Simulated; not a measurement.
We consider rock-salt TiN, described by r²SCAN+rVV10 (plane waves, PAW).

Run with plane-wave cutoff 600 eV, 16×16×16 k mesh, Fermi–Dirac smearing 0.1 eV, finite displacements, no spin polarisation, scalar-relativistic PAW data made under PBE.

Computed at the level's own relaxed cell.

```
TiN
1.0
    0.00000     2.11243     2.11243
    2.11243     0.00000     2.11243
    2.11243     2.11243     0.00000
Ti N
1 1
Direct
  0.00000   0.00000   0.00000
  0.50000   0.50000   0.50000
```

Harmonic phonon frequencies (cm⁻¹; i marks an imaginary mode):

| q point | frequencies |
|---|---|
| Γ | 0 0 0 530 530 530 |
| X | 267 267 312 546 546 571 |
| L | … |

Q: Complete the blanks.

A: 
- L, frequencies: 194 194 279 547 547 609

No imaginary mode appears at these points.

The program is an electronic-structure code.
